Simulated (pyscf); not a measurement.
Structures and frequencies: ωB97X-D3(BJ)/def2-SVP in PySCF.

Problem. For H₂O (SMILES O) + HO–TiH(OH)–OH (SMILES [OH][TiH]([OH])[OH]) → HO–Ti(OH)(OH)–OH (SMILES [OH][Ti]([OH])([OH])[OH]) + H₂ (SMILES [H][H]), a four-centre exchange (singlet surface; H–O, H–Ti broken, O–Ti, H–H formed), PBE/def2-TZVP gives ΔE‡ = -2.3 kcal/mol and ΔE = -30.9 kcal/mol (zero: the separated reactants). In which direction and how far do B3LYP-D3(BJ)/def2-TZVP, M06-2X/def2-TZVP, ωB97M-D3(BJ)/def2-TZVP move these?

Solution. B3LYP-D3(BJ): ΔE‡ = 2.0 kcal/mol, ΔE = -30.7 kcal/mol; M06-2X: ΔE‡ = 3.1 kcal/mol, ΔE = -30.8 kcal/mol; ωB97M-D3(BJ): ΔE‡ = 5.2 kcal/mol, ΔE = -27.9 kcal/mol. PBE's barrier lies under all of them, by 4.3 to 7.5 kcal/mol. Its reaction energy nearly matches those of B3LYP-D3(BJ) and M06-2X and is about 3 kcal/mol more negative than that of ωB97M-D3(BJ). Low barriers are usual for a GGA, whose delocalisation error favours stretched bonds. On the reactant side the descent ends in an adduct with a O–Ti contact (not fully relaxed), 11.6 kcal/mol under the separated species and 14.6 kcal/mol under the saddle at ωB97X-D3(BJ)/def2-TZVP. At PBE the saddle lies under the separated reactants, which points to a path from their complex (located at ωB97X-D3(BJ) alone). What is counted as formed (O–Ti) is already present as a longer contact in the reactant adduct; forming that adduct is a step of its own. At the saddle there is also a short H–Ti contact that neither side keeps. At ωB97X-D3(BJ)/def2-TZVP the barrier from the zero used here is 3.0 kcal/mol. One saddle was located; it need not be the lowest between these sides.
